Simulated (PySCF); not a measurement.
PySCF input (HF/def2-TZVPD):

```python
from pyscf import gto, scf, dft

mol = gto.M(
    atom='''
    C     0.00724967   -0.72295051    0.71906962
    C     0.04562440    0.68254748    0.81501059
    C    -0.04432848   -0.81177839   -0.68647340
    C    -0.00734761    0.73271783   -0.72878450
    H     0.01502855   -1.49867503    1.49062995
    H    -0.51892031    1.32167605    1.50036933
    H     0.52058812   -1.48799353   -1.33494466
    H     0.87841978    1.16576513   -1.21872836
    H    -0.90230394    1.21600897   -1.15026007
    ''',
    basis='def2-tzvpd',
    charge=-1,
    spin=0,
    verbose=4,
)

mf = scf.RHF(mol).density_fit(auxbasis='def2-universal-jkfit')
mf.conv_tol = 1e-9
mf.max_cycle = 100
mf.max_memory = 1500
mf.kernel()
if not mf.converged:
    mf = mf.newton()
    mf.kernel(mf.make_rdm1())
mf.analyze()
```

End of the output:

```
Extra cycle  E= -154.279854145686  delta_E= -5.74e-12  |g|= 1.25e-06  |ddm|= 0.00022
converged SCF energy = -154.279854145686
**** SCF Summaries ****
Total Energy =                        -154.279854145685874
Nuclear Repulsion Energy =             105.467114045912751
One-electron Energy =                 -422.530518202909661
Two-electron Energy =                  162.783550011311036
Two-electron Coulomb Energy =          185.416771934193179
DFT Exchange-Correlation Energy =      -22.633221922882143
HOMO-LUMO gap [eV] =                     6.639409154893656
**** MO energy ****
MO #1   energy= -11.0287467133463  occ= 2
MO #2   energy= -11.0182040572047  occ= 2
MO #3   energy= -10.9776471420136  occ= 2
MO #4   energy= -10.9776234356759  occ= 2
MO #5   energy= -0.913750626503504 occ= 2
MO #6   energy= -0.669011889539121 occ= 2
MO #7   energy= -0.62747622280375  occ= 2
MO #8   energy= -0.48604383078257  occ= 2
MO #9   energy= -0.434790299586346 occ= 2
MO #10  energy= -0.377493577783422 occ= 2
MO #11  energy= -0.302311467986812 occ= 2
MO #12  energy= -0.254122987146067 occ= 2
MO #13  energy= -0.236993661794726 occ= 2
MO #14  energy= -0.153467278508263 occ= 2
MO #15  energy= -0.024028518266384 occ= 2
MO #16  energy= 0.219965269849142  occ= 0
MO #17  energy= 0.230610925450832  occ= 0
MO #18  energy= 0.235958140326039  occ= 0
MO #19  energy= 0.252371612661832  occ= 0
MO #20  energy= 0.295669447397316  occ= 0
MO #21  energy= 0.326981160839139  occ= 0
MO #22  energy= 0.329787599900133  occ= 0
MO #23  energy= 0.342707631315382  occ= 0
MO #24  energy= 0.352507237873046  occ= 0
MO #25  energy= 0.35599622893527   occ= 0
MO #26  energy= 0.37951397818177   occ= 0
MO #27  energy= 0.385646559794359  occ= 0
MO #28  energy= 0.388418440614898  occ= 0
MO #29  energy= 0.424599698085007  occ= 0
MO #30  energy= 0.425304162915754  occ= 0
MO #31  energy= 0.453595915185333  occ= 0
MO #32  energy= 0.461190580645482  occ= 0
MO #33  energy= 0.462533526894254  occ= 0
MO #34  energy= 0.474840994710428  occ= 0
MO #35  energy= 0.481235008775724  occ= 0
MO #36  energy= 0.482825142887301  occ= 0
MO #37  energy= 0.508055389720509  occ= 0
MO #38  energy= 0.511001925234832  occ= 0
MO #39  energy= 0.517425319258533  occ= 0
MO #40  energy= 0.518047216201469  occ= 0
MO #41  energy= 0.532149685561422  occ= 0
MO #42  energy= 0.543625317519213  occ= 0
MO #43  energy= 0.566648410115041  occ= 0
MO #44  energy= 0.577478361432816  occ= 0
MO #45  energy= 0.599987803035831  occ= 0
MO #46  energy= 0.601275466780872  occ= 0
MO #47  energy= 0.62981505529501   occ= 0
MO #48  energy= 0.632072705271708  occ= 0
MO #49  energy= 0.634138631980827  occ= 0
MO #50  energy= 0.637659050704199  occ= 0
MO #51  energy= 0.645899035652252  occ= 0
MO #52  energy= 0.65105724830277   occ= 0
MO #53  energy= 0.666124764914171  occ= 0
MO #54  energy= 0.680273920924901  occ= 0
MO #55  energy= 0.690933095135847  occ= 0
MO #56  energy= 0.712871318665231  occ= 0
MO #57  energy= 0.718671394518069  occ= 0
MO #58  energy= 0.720054733529364  occ= 0
MO #59  energy= 0.722508605114347  occ= 0
MO #60  energy= 0.735685880201796  occ= 0
MO #61  energy= 0.736508612163768  occ= 0
MO #62  energy= 0.769953195918784  occ= 0
MO #63  energy= 0.789117924318864  occ= 0
MO #64  energy= 0.828676480552677  occ= 0
MO #65  energy= 0.844195295141817  occ= 0
MO #66  energy= 0.847516639316179  occ= 0
MO #67  energy= 0.858703740191676  occ= 0
MO #68  energy= 0.886466566948805  occ= 0
MO #69  energy= 0.924385613573509  occ= 0
MO #70  energy= 0.942510381207862  occ= 0
MO #71  energy= 0.945437446607323  occ= 0
MO #72  energy= 0.96569275484111   occ= 0
MO #73  energy= 0.972537219407098  occ= 0
MO #74  energy= 0.99037399791759   occ= 0
MO #75  energy= 0.999933419819882  occ= 0
MO #76  energy= 1.02115506388078   occ= 0
MO #77  energy= 1.04308145666027   occ= 0
MO #78  energy= 1.04495748895372   occ= 0
MO #79  energy= 1.05105637828771   occ= 0
MO #80  energy= 1.08270914137946   occ= 0
MO #81  energy= 1.08641816120724   occ= 0
MO #82  energy= 1.09752310146621   occ= 0
MO #83  energy= 1.12684191426758   occ= 0
MO #84  energy= 1.14514249223355   occ= 0
MO #85  energy= 1.25323627105178   occ= 0
MO #86  energy= 1.27419756708529   occ= 0
MO #87  energy= 1.28500688019588   occ= 0
MO #88  energy= 1.37503556940924   occ= 0
MO #89  energy= 1.46672152155493   occ= 0
MO #90  energy= 1.47199920229187   occ= 0
MO #91  energy= 1.51080848327529   occ= 0
MO #92  energy= 1.54757589895955   occ= 0
MO #93  energy= 1.55446034010162   occ= 0
MO #94  energy= 1.60864940984627   occ= 0
MO #95  energy= 1.61008791448537   occ= 0
MO #96  energy= 1.64430612270087   occ= 0
MO #97  energy= 1.66046805834451   occ= 0
MO #98  energy= 1.72909103597637   occ= 0
MO #99  energy= 1.73946834822511   occ= 0
MO #100 energy= 1.76859900349744   occ= 0
MO #101 energy= 1.80072443309858   occ= 0
MO #102 energy= 1.81541101797276   occ= 0
MO #103 energy= 1.85285082009668   occ= 0
MO #104 energy= 1.8854147220659    occ= 0
MO #105 energy= 2.00091104240402   occ= 0
MO #106 energy= 2.18514908347595   occ= 0
MO #107 energy= 2.22198795112146   occ= 0
[...]
```
